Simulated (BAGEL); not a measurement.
# ROHF/def2-TZVPPD (density fitting with cc-pvqz-jkfit) run of NH2 (SMILES [NH2])

What is the vertical doublet–quartet gap of NH2 at ROHF/def2-TZVPPD (density fitting with cc-pvqz-jkfit)? 

The calculation is run with BAGEL 1.2.2.

7 further runs of the same task are left out: 3 that didn't finish, 4 set aside as unsound or not needed.

## 1. Starting point

The species is NH2 (3 atoms), meant as a doublet with charge 0. SMILES: `[NH2]`. Geometry: relaxed at PBE0-D4/def2-TZVP.

Bond lengths: N1–H2 1.027 Å, N1–H3 1.027 Å. Angles: H2–N1–H3 103.1°.

## 2. A single-point energy at ROHF/def2-TZVPPD (density fitting with cc-pvqz-jkfit)

input.json

```json
{ "bagel" : [

{
  "title" : "molecule",
  "basis" : "def2-tzvppd.json",
  "df_basis" : "cc-pvqz-jkfit",
  "angstrom" : true,
  "geometry" : [
    { "atom" : "N", "xyz" : [    0.337090,   -0.200010,    0.166180 ] },
    { "atom" : "H", "xyz" : [    0.130750,    0.805920,    0.159430 ] },
    { "atom" : "H", "xyz" : [   -0.467840,   -0.605900,   -0.325600 ] }
  ]
},
{
  "title" : "rohf",
  "nopen" : 1
},
{
  "title" : "print",
  "file" : "orbitals.molden",
  "orbitals" : true
}

]}
```

The basis set def2-TZVPPD is read from a file made from the Basis Set Exchange's data (not shown).

Launch:

```bash
$ BAGEL_NUM_THREADS=1 BAGEL input.json > input.out
```

Standard output:

```text
* using 1 threads per process

  ===============================================================
  ===============================================================

  *** Geometry ***

  { "atom" : "N", "xyz" : [      0.637008,     -0.377964,      0.314035 ] },
  { "atom" : "H", "xyz" : [      0.247082,      1.522968,      0.301279 ] },
  { "atom" : "H", "xyz" : [     -0.884089,     -1.144985,     -0.615295 ] },

  Number of auxiliary basis functions:      208

  Since a DF basis is specified, we compute 2- and 3-index integrals:
    o Being stored without compression. Storage requirement is 0.008 GB

  Number of basis functions:       71
  Number of electrons      :        9

    * METHOD: MOLECULE                             0.02

  *** Open-shell HF ***

  === Nuclear Repulsion ===
     7.5434718725

      * DIIS with orbital gradients will be used.

  === ROHF iteration (def2-tzvppd.json) ===
      0        -55.49922961          0.05426571           0.01
      1        -55.56727427          0.02290263           0.01
      2        -55.58077816          0.01113520           0.01
      3        -55.58437130          0.00112214           0.01
      4        -55.58445129          0.00018006           0.01
      5        -55.58445367          0.00003038           0.01
      6        -55.58445357          0.00000694           0.01
      7        -55.58445355          0.00000140           0.01
      8        -55.58445355          0.00000033           0.01
      9        -55.58445355          0.00000005           0.01
     10        -55.58445354          0.00000001           0.01
     11        -55.58445354          0.00000000           0.01
    * SCF iteration converged.

    * S^2 (ROHF) is 0.7500

    * Permanent dipole moment:
           (    0.586031,    -0.347721,     0.288899) a.u.

    * METHOD: ROHF                                 0.10

    * METHOD: PRINT                                0.01

  ===============================================================
```

Wall time 0.3 s (1 thread of AMD EPYC 9R45 (Zen 5), shared host).

## 3. The quartet

input.json

```json
{ "bagel" : [

{
  "title" : "molecule",
  "basis" : "def2-tzvppd.json",
  "df_basis" : "cc-pvqz-jkfit",
  "angstrom" : true,
  "geometry" : [
    { "atom" : "N", "xyz" : [       0.337090,      -0.200010,       0.166180 ] },
    { "atom" : "H", "xyz" : [       0.130750,       0.805920,       0.159430 ] },
    { "atom" : "H", "xyz" : [      -0.467840,      -0.605900,      -0.325600 ] }
  ]
},

{
  "title" : "rohf",
  "nopen" : 3
},

{
  "title" : "print",
  "file" : "orbitals.molden",
  "orbitals" : true
}

]}
```

The basis set def2-TZVPPD is read from a file made from the Basis Set Exchange's data (not shown).

Launch:

```bash
$ BAGEL_NUM_THREADS=1 BAGEL input.json > input.out
```

Standard output:

```text
* using 1 threads per process

  ===============================================================
  ===============================================================

  *** Geometry ***

  { "atom" : "N", "xyz" : [      0.637008,     -0.377964,      0.314035 ] },
  { "atom" : "H", "xyz" : [      0.247082,      1.522968,      0.301279 ] },
  { "atom" : "H", "xyz" : [     -0.884089,     -1.144985,     -0.615295 ] },

  Number of auxiliary basis functions:      208

  Since a DF basis is specified, we compute 2- and 3-index integrals:
    o Being stored without compression. Storage requirement is 0.008 GB

  Number of basis functions:       71
  Number of electrons      :        9

    * METHOD: MOLECULE                             0.02

  *** Open-shell HF ***

  === Nuclear Repulsion ===
     7.5434718725

      * DIIS with orbital gradients will be used.

  === ROHF iteration (def2-tzvppd.json) ===
      0        -55.31031981          0.02413455           0.00
      1        -55.34091623          0.00771328           0.01
      2        -55.34584488          0.00377152           0.01
      3        -55.34749529          0.00187061           0.01
      4        -55.34798687          0.00060376           0.01
      5        -55.34807815          0.00012100           0.01
      6        -55.34811138          0.00004889           0.01
      7        -55.34811520          0.00002096           0.01
      8        -55.34811734          0.00000989           0.01
      9        -55.34811759          0.00000203           0.01
     10        -55.34811843          0.00000064           0.01
     11        -55.34811856          0.00000023           0.01
     12        -55.34811853          0.00000006           0.01
     13        -55.34811854          0.00000001           0.01
     14        -55.34811854          0.00000001           0.01
    * SCF iteration converged.

    * S^2 (ROHF) is 3.7500

    * Permanent dipole moment:
           (   -0.513219,     0.304548,    -0.253001) a.u.

    * METHOD: ROHF                                 0.10

    * METHOD: PRINT                                0.01

  ===============================================================
```

It took 0.3 s on 1 thread of AMD EPYC 9R45 (Zen 5), shared host.

## 4. Outcome

At ROHF/def2-TZVPPD (density fitting with cc-pvqz-jkfit):

| quantity | value |
| --- | --- |
| doublet: total energy | -55.58445 Eh |
| doublet: dipole moment | 1.88 D |
| doublet: ⟨S²⟩ | 0.750 |
| quartet: total energy | -55.34812 Eh |
| quartet: dipole moment | 1.65 D |
| quartet: ⟨S²⟩ | 3.750 |
| vertical energy of the quartet above the doublet | 6.431 eV |

What this shows: At this shape the quartet lies 6.43 eV (620 kJ/mol) above the doublet.
